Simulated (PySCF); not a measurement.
C3H8S.
Geometry (PBE0-D3(BJ)/def2-TZVP, Å), atoms numbered from 1 in this order:
```
atom  x, y, z in Å
C1     1.3150   -0.0057   -0.1991
C2    -0.0110   -0.1608    0.5228
C3    -1.0738    0.7792   -0.0156
S4    -0.5787   -1.8917    0.5363
H5     1.6742    1.0249   -0.1207
H6     1.2029   -0.2396   -1.2616
H7     2.0723   -0.6719    0.2148
H8     0.1377    0.0420    1.5887
H9    -1.2730    0.5694   -1.0702
H10   -2.0106    0.6745    0.5323
H11   -0.7386    1.8182    0.0603
H12   -0.7141   -2.0143   -0.7952
```

Computed with PySCF at wB97X-D/pcSseg-2, non-relativistic, on one gas-phase PBE0-D3(BJ)/def2-TZVP geometry that isn't relaxed in the solvent. The solvent is an IEF-PCM continuum (cavity from Bondi-type radii × 1.2). Specific hydrogen bonds and non-electrostatic terms are outside this model.

Gas phase at wB97X-D/pcSseg-2: HOMO -8.65 eV, LUMO 1.98 eV, dipole 1.76 D.

Question: What does the continuum do to the energy, the frontier levels and the dipole at wB97X-D/pcSseg-2 in chloroform?

Answer: 
| solvent | ε | E(solvent) − E(gas) (kJ/mol) | polarisation term (kJ/mol) | distortion of the solute (kJ/mol) | HOMO (eV) | LUMO (eV) | dipole (D) |
| --- | --- | --- | --- | --- | --- | --- | --- |
| chloroform | 4.711 | -9.49 | -10.69 | 1.20 | -8.71 | 2.13 | 2.22 |

The first energy column is the sum of the next two and covers electrostatics alone.

Question: Which radius a makes the point-dipole formula ΔE = −[(ε − 1)/(2ε + 1)]·μ²/a³ give the value in chloroform, with the gas-phase dipole?

Answer: μ = 0.693 au and |ΔE| = 0.00361 Eh give a = 1.91 Å; the farthest nucleus lies 2.27 Å from the centroid of the nuclei, so such a sphere wouldn't even hold the nuclei. The formula assumes a rigid point dipole at the centre of a sphere.

Question: Give the dipole vector in the frame of the coordinates (D, pointing from negative to positive charge), gas and chloroform.

Answer: Gas (0.46, 1.54, -0.72), solvent (0.57, 1.93, -0.94). Its length changes by +26 % and its direction by less than 1°.

wB97X-D is run here without its empirical dispersion term; that term would change no orbital, density or response property at a fixed geometry.

Timing: of two timed runs behind this (wB97X-D/pcSseg-2 NMR shielding; inputs of 12 atoms), the shorter needed 67 s of wall time and the longer 68 s, on one thread of Arm Neoverse N1. The hosts were shared, so the times are rough.
